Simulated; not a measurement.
Job for the program: FCI/6-31G on NH3 (SMILES N), a point of a bond scan (R = 0.912 Å).

Input:
```yaml
crystal:
  periodic: [false, false, false]
  atoms:
    - {symbol: N, position_ang: [0.00036149, -0.00090697, 0.11164536]}
    - {symbol: H, position_ang: [-0.52697674, -0.66373163, -0.22699347]}
    - {symbol: H, position_ang: [-0.31397949, 0.79030805, -0.21587093]}
    - {symbol: H, position_ang: [0.83878728, -0.12113458, -0.22700773]}
basis:
  gaussian:
    orbitals: 6-31G
magnetization: {spin_polarized: false}
correlation: {method: fci, electrons: outside_noble_gas}
```

It printed:

```
WARN dft: RAYON_NUM_THREADS=1 ignored (pool sized by the plan → 1); use --threads N
Functional definition: HF
integrals: 0.00 GiB planned
339 factors; integrals over basis functions are off by at most 5.3e-8 eV
mean field: 0.04 GiB planned
mean field evaluation 1: about -1525.8475 eV, gradient 2.9e1 eV
mean field evaluation 2: about -1525.8458 eV, gradient 2.9e1 eV
mean field evaluation 4: about -1527.4934 eV, gradient 1.3e0 eV
mean field evaluation 8: about -1527.4977 eV, gradient 2.9e-5 eV
mean field -1527.49766933 eV, -56.1345039727 hartree, gradient 3.9e-6 eV, S^2 0.000000; 0 other end points of the search recorded, 0 dependent functions left out
1 core orbitals not correlated
reference -1527.49766933 eV, -56.1345039727 hartree; 4, 4 occupied and 10, 10 virtual orbitals, 339 factors
configuration interaction: 0.19 GiB planned
state -1530.75564946 eV, -56.2542325342 hartree
Total energy: -1530.75564946 eV, -56.2542325342 hartree
```

Self-consistency was reached.

Cost: very roughly 2.8 core-seconds.
